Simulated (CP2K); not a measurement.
# wB97X/cc-pVDZ run of CH6N2 (methylhydrazine)

Aim: the energy change on altering one bond length of CH6N2 (methylhydrazine) at wB97X/cc-pVDZ, from 2 runs. 

Program for the calculation: CP2K 2026.2.

2 further runs of the same task are left out: 1 that didn't finish, 1 set aside as unsound or not needed.

### Step 1. The system as given

CH6N2: 9 atoms, total charge 0, spin state singlet. SMILES: `CNN`. The coordinates come from a PBE0-D4/def2-TZVP relaxation. This is one conformer, not always the lowest.

Bond lengths: C1–N2 1.445 Å, N2–N3 1.412 Å, C1–H4 1.102 Å, C1–H5 1.093 Å, C1–H6 1.091 Å, N2–H7 1.015 Å, N3–H8 1.017 Å, N3–H9 1.011 Å. Some angles: C1–N2–N3 110.6°, C1–N2–H7 109.7°, N3–N2–H7 111.5°, N2–C1–H4 114.0°, N2–C1–H5 108.8°, N2–C1–H6 109.0°, N2–N3–H8 112.5°, N2–N3–H9 108.7°, H4–C1–H5 108.3°, H4–C1–H6 107.9°.

### Step 2. A single-point energy at wB97X/cc-pVDZ

mol.inp reads:

```
&GLOBAL
  PROJECT_NAME mol
  RUN_TYPE ENERGY
  PRINT_LEVEL MEDIUM
&END GLOBAL

&FORCE_EVAL
  METHOD QUICKSTEP
  &DFT
    BASIS_SET_FILE_NAME ./cc_pvdz.basis
    POTENTIAL_FILE_NAME POTENTIAL
    CHARGE 0
    MULTIPLICITY 1
    # Quickstep
    &QS
      METHOD GAPW
      EPS_DEFAULT 1.0E-10
    &END QS
    &MGRID
      CUTOFF 280
      REL_CUTOFF 50
      NGRIDS 4
    &END MGRID
    &POISSON
      PERIODIC NONE
      POISSON_SOLVER MULTIPOLE
    &END POISSON
    &SCF
      SCF_GUESS ATOMIC
      EPS_SCF 1.0E-07
      MAX_SCF 80
      ADDED_MOS 3
      &DIAGONALIZATION
        ALGORITHM STANDARD
      &END DIAGONALIZATION
      &MIXING
        METHOD DIRECT_P_MIXING
        ALPHA 0.4
      &END MIXING
    &END SCF
    # functional
    &XC
      &XC_FUNCTIONAL
        &HYB_GGA_XC_WB97X
        &END HYB_GGA_XC_WB97X
      &END XC_FUNCTIONAL
      &HF
        FRACTION 1.0
        &SCREENING
          EPS_SCHWARZ 1.0E-10
          SCREEN_ON_INITIAL_P F
        &END SCREENING
        &INTERACTION_POTENTIAL
          POTENTIAL_TYPE MIX_CL
          SCALE_COULOMB 0.157706
          SCALE_LONGRANGE 0.842294
          OMEGA 0.3
        &END INTERACTION_POTENTIAL
        &MEMORY
          MAX_MEMORY 1050
        &END MEMORY
      &END HF
    &END XC
    # extra output
    &PRINT
      &MOMENTS
        PERIODIC F
        REFERENCE COM
        MAX_MOMENT 1
      &END MOMENTS
      &MO ON
        ENERGIES T
        OCCUPATION_NUMBERS T
        NDIGITS 6
        &EACH
          QS_SCF 0
        &END EACH
        ADD_LAST NUMERIC
      &END MO
      &LOWDIN ON
      &END LOWDIN
      &HIRSHFELD OFF
      &END HIRSHFELD
    &END PRINT
  &END DFT
  &SUBSYS
    &CELL
      ABC [angstrom] 9.6 10.3 9.6
      PERIODIC NONE
    &END CELL
    &COORD
      SCALED T
      C    0.44043229   0.58418932   0.43960938
      N    0.57056771   0.52609223   0.48230729
      N    0.54659896   0.42390777   0.57732812
      H    0.36677604   0.51534466   0.39168229
      H    0.46221354   0.66123786   0.36444271
      H    0.38974479   0.62692718   0.53040104
      H    0.62364062   0.49490777   0.39717188
      H    0.52347396   0.33876214   0.52882812
      H    0.63322396   0.41107282   0.63555729
    &END COORD
    &KIND C
      BASIS_SET cc-pVDZ
      POTENTIAL ALL
      LEBEDEV_GRID 194
      RADIAL_GRID 100
    &END KIND
    &KIND N
      BASIS_SET cc-pVDZ
      POTENTIAL ALL
      LEBEDEV_GRID 194
      RADIAL_GRID 100
    &END KIND
    &KIND H
      BASIS_SET cc-pVDZ
      POTENTIAL ALL
      LEBEDEV_GRID 194
      RADIAL_GRID 100
    &END KIND
  &END SUBSYS
&END FORCE_EVAL
```

Launch:

```sh
$ OMP_NUM_THREADS=1 cp2k.psmp -i mol.inp > mol.out 2>&1
```

What it wrote:

```text
CP2K| version string:                                       CP2K version 2026.2
[...]
 GLOBAL| Method name                                                        CP2K
[...]
 GLOBAL| Run type                                                         ENERGY
[...]
 DFT| Spin restricted Kohn-Sham (RKS) calculation                            RKS
 DFT| Multiplicity                                                             1
[...]
 DFT| Charge                                                                   0
[...]
 FUNCTIONAL| HYB_GGA_XC_WB97X:
[...]
 QS| Method:                                                                GAPW
[...]
 QS| Density cutoff [a.u.]:                                                140.0
[...]
 QS| Relative density cutoff [a.u.]:                                        25.0
[...]
                             - Atoms:                                          9
[...]
                             - Spherical basis functions:                     72
[...]
 Number of electrons:                                                         26
[...]
     1 P_Mix/Diag. 0.40E+00    3.5     0.80279878      -151.8934850502 -1.52E+02
[...]
    17 DIIS/Diag.  0.39E-07    1.0     0.00000003      -151.1377301366  2.27E-13
  *** SCF run converged in    17 steps ***
[...]
  Overlap energy of the core charge distribution:               0.00000288745528
  Self energy of the core charge distribution:               -133.17474385863676
  Core Hamiltonian energy:                                    -18.86569891786303
  Hartree energy:                                              47.93047160839337
  Exchange-correlation energy:                                 -5.34149433239628
  Hartree-Fock Exchange energy:                                -6.67486776375393
[...]
                     Mulliken Population Analysis
 #  Atom  Element  Kind  Atomic population                           Net charge
       1     C        1          5.948280                              0.051720
       2     N        2          7.217560                             -0.217560
       3     N        2          7.141382                             -0.141382
       4     H        3          1.002620                             -0.002620
       5     H        3          0.977128                              0.022872
       6     H        3          0.961206                              0.038794
       7     H        3          0.921005                              0.078995
       8     H        3          0.923844                              0.076156
       9     H        3          0.906975                              0.093025
 # Total charge                             26.000000                 -0.000000
[...]
  Dipole moment [Debye]
    X=  0.6005087E+00 Y= -0.1265853E+01 Z= -0.1243749E+01  Total=      1.8734740
 ENERGY| Total FORCE_EVAL ( QS ) energy [hartree]           -151.137730136636947
[...]
```

Wall time 20 s (1 thread of Arm Neoverse V1, shared host); peak memory 0.57 GiB.

### Step 3. The distorted shape

run.inp reads:

```
&GLOBAL
    PROJECT_NAME run
    RUN_TYPE ENERGY
    PRINT_LEVEL MEDIUM
&END GLOBAL

&FORCE_EVAL
    METHOD Quickstep
    &DFT
        BASIS_SET_FILE_NAME ./cc_pvdz.basis
        POTENTIAL_FILE_NAME POTENTIAL
        # Quickstep
        &QS
            METHOD GAPW
            EPS_DEFAULT 1.0E-10
        &END QS
        # real-space grids
        &MGRID
            CUTOFF 280
            REL_CUTOFF 50
            NGRIDS 4
        &END MGRID
        # isolated system
        &POISSON
            PERIODIC NONE
            POISSON_SOLVER MULTIPOLE
        &END POISSON
        # self-consistent field
        &SCF
            SCF_GUESS ATOMIC
            EPS_SCF 1.0E-07
            MAX_SCF 80
            ADDED_MOS 5
            &DIAGONALIZATION
                ALGORITHM STANDARD
            &END DIAGONALIZATION
            &MIXING
                METHOD DIRECT_P_MIXING
                ALPHA 0.4
            &END MIXING
        &END SCF
        &XC
            &XC_FUNCTIONAL
                &HYB_GGA_XC_WB97X
                &END HYB_GGA_XC_WB97X
            &END XC_FUNCTIONAL
            &HF
                FRACTION 1.0
                &SCREENING
                    EPS_SCHWARZ 1.0E-10
                &END SCREENING
                &INTERACTION_POTENTIAL
                    POTENTIAL_TYPE MIX_CL
                    SCALE_COULOMB 0.157706
                    SCALE_LONGRANGE 0.842294
                    OMEGA 0.3
                &END INTERACTION_POTENTIAL
                &MEMORY
                    MAX_MEMORY 1050
                &END MEMORY
            &END HF
        &END XC
        &PRINT
            &MOMENTS
                PERIODIC F
                REFERENCE COM
                MAX_MOMENT 1
            &END MOMENTS
            &MO ON
                ENERGIES T
                OCCUPATION_NUMBERS T
                NDIGITS 6
                &EACH
                    QS_SCF 0
                &END EACH
                ADD_LAST NUMERIC
            &END MO
            &LOWDIN ON
            &END LOWDIN
            &HIRSHFELD OFF
            &END HIRSHFELD
            &MO_MOLDEN ON
                NDIGITS 8
            &END MO_MOLDEN
        &END PRINT
    &END DFT
    # structure
    &SUBSYS
        # box in angstrom
        &CELL
            ABC 9.6 10.8 9.6
            PERIODIC NONE
        &END CELL
        &COORD
            UNIT bohr
            C     -0.9851010     2.2890763    -0.3478721
            N      1.3757338     1.1582642     0.4267266
            N      0.9409079    -0.8306726     2.1505348
            H     -2.3213263     0.9490715    -1.2173351
            H     -0.5899593     3.7887629    -1.7114985
            H     -1.9046417     3.1209337     1.2992132
            H      2.3385493     0.5512841    -1.1177465
            H      0.3116158    -3.3166583     0.8307236
            H      2.5124041    -1.0804944     3.2068917
        &END COORD
        &TOPOLOGY
            &CENTER_COORDINATES
            &END CENTER_COORDINATES
        &END TOPOLOGY
        &KIND C
            BASIS_SET cc-pVDZ
            POTENTIAL ALL
            LEBEDEV_GRID 194
            RADIAL_GRID 100
        &END KIND
        &KIND N
            BASIS_SET cc-pVDZ
            POTENTIAL ALL
            LEBEDEV_GRID 194
            RADIAL_GRID 100
        &END KIND
        &KIND H
            BASIS_SET cc-pVDZ
            POTENTIAL ALL
            LEBEDEV_GRID 194
            RADIAL_GRID 100
        &END KIND
    &END SUBSYS
&END FORCE_EVAL
```

Launch:

```sh
$ OMP_NUM_THREADS=1 cp2k.psmp -i run.inp > run.out 2>&1
```

What it wrote, shortened:

```text
CP2K| version string:                                       CP2K version 2026.2
[...]
 GLOBAL| Method name                                                        CP2K
[...]
 GLOBAL| Run type                                                         ENERGY
[...]
 DFT| Spin restricted Kohn-Sham (RKS) calculation                            RKS
 DFT| Multiplicity                                                             1
[...]
 DFT| Charge                                                                   0
[...]
 FUNCTIONAL| HYB_GGA_XC_WB97X:
[...]
 QS| Method:                                                                GAPW
[...]
 QS| Density cutoff [a.u.]:                                                140.0
[...]
 QS| Relative density cutoff [a.u.]:                                        25.0
[...]
                             - Atoms:                                          9
[...]
                             - Spherical basis functions:                     72
[...]
 Number of electrons:                                                         26
[...]
     1 P_Mix/Diag. 0.40E+00    3.5     0.81909725      -151.6161801886 -1.52E+02
[...]
    19 DIIS/Diag.  0.21E-07    1.0     0.00000003      -151.0618726944  5.68E-14
  *** SCF run converged in    19 steps ***
[...]
  Overlap energy of the core charge distribution:               0.00000272209386
  Self energy of the core charge distribution:               -133.17474385863676
  Core Hamiltonian energy:                                    -19.25865663313787
  Hartree energy:                                              48.25867250242400
  Exchange-correlation energy:                                 -5.22514569803228
  Hartree-Fock Exchange energy:                                -6.62875330937210
[...]
                     Mulliken Population Analysis
 #  Atom  Element  Kind  Atomic population                           Net charge
       1     C        1          5.947239                              0.052761
       2     N        2          7.173187                             -0.173187
       3     N        2          7.213066                             -0.213066
       4     H        3          0.991101                              0.008899
[...]
  Dipole moment [Debye]
    X=  0.7796889E+00 Y= -0.3557395E+00 Z= -0.1313195E+01  Total=      1.5681026
 ENERGY| Total FORCE_EVAL ( QS ) energy [hartree]           -151.061872694361341
[...]
```

Run time: 23 s. Hardware: 1 thread of Arm Neoverse V1, shared host; peak memory 0.6 GiB.

### Step 4. Results

Level: wB97X/cc-pVDZ.

```
                                                         quantity          value
                                        first shape: total energy  -151.13773 Eh
                                       first shape: dipole moment         1.87 D
                                         first shape: HOMO energy       -8.74 eV
                                         first shape: LUMO energy        4.11 eV
                                       first shape: HOMO–LUMO gap       12.85 eV
                                    distorted shape: total energy  -151.06187 Eh
                                   distorted shape: dipole moment         1.57 D
                                     distorted shape: HOMO energy       -8.84 eV
                                     distorted shape: LUMO energy        1.81 eV
                                   distorted shape: HOMO–LUMO gap       10.65 eV
energy change with the N3–H8 bond stretched from 1.017 to 1.526 Å       2.064 eV
```

**Reading.** With the N3–H8 bond stretched from 1.017 to 1.526 Å the energy rises by 2.06 eV (48 kcal/mol). The first shape isn't relaxed at this level, so the change isn't measured from a minimum.
